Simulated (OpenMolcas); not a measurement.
# singlet CH2N+: a chain of runs

Wanted: a single-point energy (UHF/STO-3G), then a single-point energy (CASSCF(2,2)/STO-3G), then the energy (CASPT2(2,2)/STO-3G), then a single-point energy (SC-NEVPT2(2,2)/STO-3G), then a single-point energy (MRCI(2,2)/STO-3G) of singlet CH2N+. 

The calculation is run with OpenMolcas 26.06.

## (1) The molecule

CH2N+ has 4 atoms, charge +1, and is taken as a singlet. SMILES of the parent species: `C=[N]`. The shape is that of a PBE0-D4/def2-TZVP optimisation. That shape belongs to the parent species and isn't relaxed for this state.

Bond lengths: C1–N2 1.237 Å, C1–H3 1.099 Å, C1–H4 1.099 Å. Angles: N2–C1–H3 121.4°, N2–C1–H4 121.4°, H3–C1–H4 117.1°.

## (2) A single-point energy at UHF/STO-3G (run 1)

Input file step1.inp:

```
&GATEWAY
  BasLib = $CurrDir
  Coord
  4
  angstrom
  C       -0.013600      -0.011010      -0.014470
  N        0.727340       0.588370       0.773760
  H       -0.870960       0.487800      -0.486820
  H        0.157230      -1.065160      -0.272460
  Basis = STO-3G
  Group = NoSym

&SEWARD

&SCF
  UHF
  Charge = 1
  Scramble = 0.25
  PrOrbitals = 1 1
```

The basis set STO-3G is read from a file made from the Basis Set Exchange's data (not shown).

Run with:

```sh
$ export MOLCAS_MEM=1860
$ pymolcas step1.inp > step1.log
```

Log:

```text
--- Start Module: gateway ---
[...]
--- Stop Module: gateway /rc=_RC_ALL_IS_WELL_ ---
--- Start Module: seward ---
[...]
      Basis functions           12
--- Stop Module: seward /rc=_RC_ALL_IS_WELL_ ---
--- Start Module: scf ---
[...]
       Convergence after  26 Iterations
[...]
::    Total SCF energy                                -91.9048492988
[...]
      Total spin, S                                     0.1457249668
[...]
      Total electronic charge=   14.000000
      Total            charge=    1.000000
[...]
      Dipole Moment (debye):
      Origin of the operator (angstrom)=    0.3320    0.2686    0.3532
                   X= -1.6176E+00               Y= -1.3084E+00               Z= -1.7208E+00           Total=  2.6999E+00
      Center of Charge (angstrom)
[...]
--- Stop Module: scf /rc=_RC_ALL_IS_WELL_ ---
[...]
```

It took 1.6 s on 1 thread of Arm Neoverse V2, shared host; peak memory 0.37 GiB.

## (3) The energy at CASSCF(2,2)/STO-3G (run 2)

Input file step2.input:

```
>>> EXPORT MOLCAS_PRINT=2

&gateway
 baslib = $CurrDir
 coord
 4
 angstrom
 C       -0.013600      -0.011010      -0.014470
 N        0.727340       0.588370       0.773760
 H       -0.870960       0.487800      -0.486820
 H        0.157230      -1.065160      -0.272460
 basis = STO-3G
 group = NoSym

&seward

&rasscf
 fileorb = $CurrDir/step1.UnaOrb
 spin = 1
 nactel = 2 0 0
 inactive = 6
 ras2 = 2
 orblisting = Nothing
 orbappear = Compact
```

The basis set STO-3G is read from a file made from the Basis Set Exchange's data (not shown).

Run with:

```sh
$ export MOLCAS_MEM=1860
$ pymolcas step2.input > step2.log
```

Log:

```text
--- Start Module: gateway ---
[...]
--- Stop Module: gateway /rc=_RC_ALL_IS_WELL_ ---
--- Start Module: seward ---
[...]
      Basis functions           12
--- Stop Module: seward /rc=_RC_ALL_IS_WELL_ ---
--- Start Module: rasscf ---
[...]
      Number of active orbitals                  2
[...]
      Spin quantum number                      0.0
[...]
      Active orbitals                            2
[...]
      Number of CSFs                             3
[...]
      Number of root(s) required                 1
[...]
      Convergence after 12 iterations
[...]
      printout of CI-coefficients larger than  0.05 for root  1
      energy=     -91.920999
      conf/sym  11     Coeff  Weight
             1  20   0.99021 0.98052
             3  02  -0.13958 0.01948
      Natural orbitals and occupation numbers for root  1
      sym 1:   1.961037   0.038963
      ************************************************************************************************************************
      *                                                    Final results                                                     *
[...]
::    RASSCF root number  1 Total energy:    -91.92099891
[...]
      Total electronic charge=   14.000000
      Total            charge=    1.000000
[...]
      Dipole Moment (debye):
      Origin of the operator (angstrom)=    0.3320    0.2686    0.3532
                   X= -1.6419E+00               Y= -1.3281E+00               Z= -1.7466E+00           Total=  2.7405E+00
      Center of Charge (angstrom)
[...]
--- Stop Module: rasscf /rc=_RC_ALL_IS_WELL_ ---
[...]
```

Wall time 1.4 s (1 thread of Arm Neoverse V2, shared host); peak memory 0.37 GiB.

## (4) A single-point energy at CASPT2(2,2)/STO-3G (run 3)

Input file step3.input:

```
* CH2N CASPT2

&gateway
 baslib=$CurrDir
 coord
 4
 angstrom
 C       -0.013600      -0.011010      -0.014470
 N        0.727340       0.588370       0.773760
 H       -0.870960       0.487800      -0.486820
 H        0.157230      -1.065160      -0.272460
 basis=STO-3G
 group=NoSym

&seward

&rasscf
 fileorb=$CurrDir/step2.RasOrb
 spin=1
 nactel=2 0 0
 inactive=6
 ras2=2
 orblisting=Nothing
 orbappear=Compact

&caspt2
 imaginary=0.1
 frozen=2
```

The basis set STO-3G is read from a file made from the Basis Set Exchange's data (not shown).

Run with:

```sh
$ export MOLCAS_MEM=1860
$ pymolcas step3.input > step3.log
```

Log:

```text
--- Start Module: gateway ---
[...]
--- Stop Module: gateway /rc=_RC_ALL_IS_WELL_ ---
[...]
      Basis functions           12
[...]
--- Start Module: rasscf ---
[...]
      Number of active orbitals                  2
[...]
      Spin quantum number                      0.0
[...]
      Active orbitals                            2
[...]
      Number of CSFs                             3
[...]
      Number of root(s) required                 1
[...]
      Convergence after  4 iterations
[...]
      printout of CI-coefficients larger than  0.05 for root  1
      energy=     -91.920999
      conf/sym  11     Coeff  Weight
             1  20   0.99021 0.98052
             3  02  -0.13958 0.01948
      Natural orbitals and occupation numbers for root  1
      sym 1:   1.961037   0.038963
      ************************************************************************************************************************
      *                                                    Final results                                                     *
[...]
::    RASSCF root number  1 Total energy:    -91.92099891
[...]
      Total electronic charge=   14.000000
      Total            charge=    1.000000
[...]
      Dipole Moment (debye):
      Origin of the operator (angstrom)=    0.3320    0.2686    0.3532
                   X= -1.6419E+00               Y= -1.3281E+00               Z= -1.7466E+00           Total=  2.7405E+00
      Center of Charge (angstrom)
[...]
--- Stop Module: rasscf /rc=_RC_ALL_IS_WELL_ ---
--- Start Module: caspt2 ---
[...]
 ###    WARNING: User changed nr of frozen orbitals.                         ###
 ###############################################################################
[...]
      E2 (Variational):          -0.1011773038
      Total energy:             -92.0221762167
[...]
      Reference weight:           0.95327
[...]
::    CASPT2 Root  1     Total energy:    -92.02217622
[...]
--- Stop Module: caspt2 /rc=_RC_ALL_IS_WELL_ ---
[...]
```

It took 1.3 s on 1 thread of Arm Neoverse V2, shared host; peak memory 0.37 GiB.

## (5) The energy at SC-NEVPT2(2,2)/STO-3G (run 4)

Input file step4.inp:

```
>>> EXPORT MOLCAS_PRINT=2
&gateway
baslib=$CurrDir
coord
4
angstrom
C       -0.013600      -0.011010      -0.014470
N        0.727340       0.588370       0.773760
H       -0.870960       0.487800      -0.486820
H        0.157230      -1.065160      -0.272460
basis=STO-3G
group=NoSym
&seward
&rasscf
fileorb=$CurrDir/step2.RasOrb
spin=1
nactel=2 0 0
inactive=6
ras2=2
orblisting=Nothing
orbappear=Compact
&caspt2
sc-nevpt2
frozen=2
```

The basis set STO-3G is read from a file made from the Basis Set Exchange's data (not shown).

Run with:

```sh
$ export MOLCAS_MEM=1860
$ pymolcas step4.inp > step4.log
```

Log:

```text
--- Start Module: gateway ---
[...]
--- Stop Module: gateway /rc=_RC_ALL_IS_WELL_ ---
[...]
      Basis functions           12
[...]
--- Start Module: rasscf ---
[...]
      Number of active orbitals                  2
[...]
      Spin quantum number                      0.0
[...]
      Active orbitals                            2
[...]
      Number of CSFs                             3
[...]
      Number of root(s) required                 1
[...]
      Convergence after  4 iterations
[...]
      printout of CI-coefficients larger than  0.05 for root  1
      energy=     -91.920999
      conf/sym  11     Coeff  Weight
             1  20   0.99021 0.98052
             3  02  -0.13958 0.01948
      Natural orbitals and occupation numbers for root  1
      sym 1:   1.961037   0.038963
      ************************************************************************************************************************
      *                                                    Final results                                                     *
[...]
::    RASSCF root number  1 Total energy:    -91.92099891
[...]
      Total electronic charge=   14.000000
      Total            charge=    1.000000
[...]
      Dipole Moment (debye):
      Origin of the operator (angstrom)=    0.3320    0.2686    0.3532
                   X= -1.6419E+00               Y= -1.3281E+00               Z= -1.7466E+00           Total=  2.7405E+00
      Center of Charge (angstrom)
[...]
--- Stop Module: rasscf /rc=_RC_ALL_IS_WELL_ ---
--- Start Module: caspt2 ---
[...]
 ###    WARNING: User changed nr of frozen orbitals.                         ###
 ###############################################################################
[...]
      E2 (Variational):          -0.0984480901
[...]
      E2 (Variational):          -0.0984478780
      Total energy:             -92.0194467910
[...]
      Reference weight:           0.95554
[...]
::    SC-NEVPT2 Root  1     Total energy:    -92.01944679
[...]
--- Stop Module: caspt2 /rc=_RC_ALL_IS_WELL_ ---
[...]
```

Wall time 1.3 s (1 thread of Arm Neoverse V2, shared host); peak memory 0.37 GiB.

## (6) The energy at MRCI(2,2)/STO-3G (run 5)

Input file step5.inp:

```
* CH2N MRCI

&gateway
  baslib=$CurrDir
  coord
  4
  angstrom
  C       -0.013600      -0.011010      -0.014470
  N        0.727340       0.588370       0.773760
  H       -0.870960       0.487800      -0.486820
  H        0.157230      -1.065160      -0.272460
  basis=STO-3G
  group=NoSym

&seward

&rasscf
  fileorb=$CurrDir/step2.RasOrb
  spin=1
  nactel=2 0 0
  inactive=6
  ras2=2
  orblisting=Nothing
  orbappear=Compact

&motra
  lumorb
  frozen=2

&guga
  electrons=10
  spin=1
  inactive=4
  active=2
  ciall=1

&mrci
  sdci
```

The basis set STO-3G is read from a file made from the Basis Set Exchange's data (not shown).

Run with:

```sh
$ export MOLCAS_MEM=1860
$ pymolcas step5.inp > step5.log
```

Log:

```text
--- Start Module: gateway ---
[...]
--- Stop Module: gateway /rc=_RC_ALL_IS_WELL_ ---
[...]
      Basis functions           12
[...]
      Number of active orbitals                  2
[...]
      Spin quantum number                      0.0
[...]
      Active orbitals                            2
[...]
      Number of CSFs                             3
[...]
      Number of root(s) required                 1
[...]
      Convergence after  4 iterations
[...]
      printout of CI-coefficients larger than  0.05 for root  1
      energy=     -91.920999
      conf/sym  11     Coeff  Weight
             1  20   0.99021 0.98052
             3  02  -0.13958 0.01948
      Natural orbitals and occupation numbers for root  1
      sym 1:   1.961037   0.038963
      ************************************************************************************************************************
      *                                                    Final results                                                     *
[...]
::    RASSCF root number  1 Total energy:    -91.92099891
[...]
      Dipole Moment (debye):
      Origin of the operator (angstrom)=    0.3320    0.2686    0.3532
                   X= -1.6419E+00               Y= -1.3281E+00               Z= -1.7466E+00           Total=  2.7405E+00
      Center of Charge (angstrom)
[...]
      *** WARNING: Default frozen orbitals is overwritten by user input.
      *** Default values:   2
[...]
--- Start Module: guga ---
[...]
--- Stop Module: guga /rc=_RC_ALL_IS_WELL_ ---
--- Start Module: mrci ---
[...]
       (But an ACPF correction will be computed)
       USE THE DEFAULT ACPF G-VALUE GFAC=  0.20000000000000001
[...]
                      CI ENERGY:   -92.04245799
[...]
                ACPF CORRECTION:    -0.00950892
[...]
      Total electronic charge=   14.000000
      Total            charge=    1.000000
[...]
     ACPF CORRECTION:     -0.00950892
[...]
  CI State   1     Total energy:    -92.04245799     QDav:     -0.01212344     QACPF:     -0.00950892
[...]
--- Stop Module: mrci /rc=_RC_ALL_IS_WELL_ ---
[...]
```

Run time: 1.4 s. Hardware: 1 thread of Arm Neoverse V2, shared host; peak memory 0.37 GiB.

## (7) What came out

| quantity | value |
| --- | --- |
| run 1, UHF/STO-3G: total energy | -91.90485 Eh |
| run 1, UHF/STO-3G: HOMO energy | -23.15 eV |
| run 1, UHF/STO-3G: LUMO energy | -6.92 eV |
| run 1, UHF/STO-3G: HOMO–LUMO gap | 16.23 eV |
| run 1, UHF/STO-3G: ⟨S²⟩ | 0.167 |
| run 2, CASSCF(2,2)/STO-3G: total energy | -91.92100 Eh |
| run 3, CASPT2(2,2)/STO-3G: total energy | -92.02218 Eh |
| run 4, SC-NEVPT2(2,2)/STO-3G: total energy | -92.01945 Eh |
| run 5, MRCI(2,2)/STO-3G: total energy | -92.04246 Eh |

**Reading.** ⟨S²⟩ (run 1, UHF/STO-3G) is 0.17 where a pure singlet has 0.00: the reference is spin-contaminated. Mulliken charges (run 1, UHF/STO-3G) run from +0.07 on C1 to +0.31 on N2. Mulliken charges (run 2, CASSCF(2,2)/STO-3G) run from +0.07 on C1 to +0.32 on N2; they depend strongly on the basis. Mulliken charges (run 4, SC-NEVPT2(2,2)/STO-3G) of the CASSCF density run from +0.07 on C1 to +0.32 on N2.
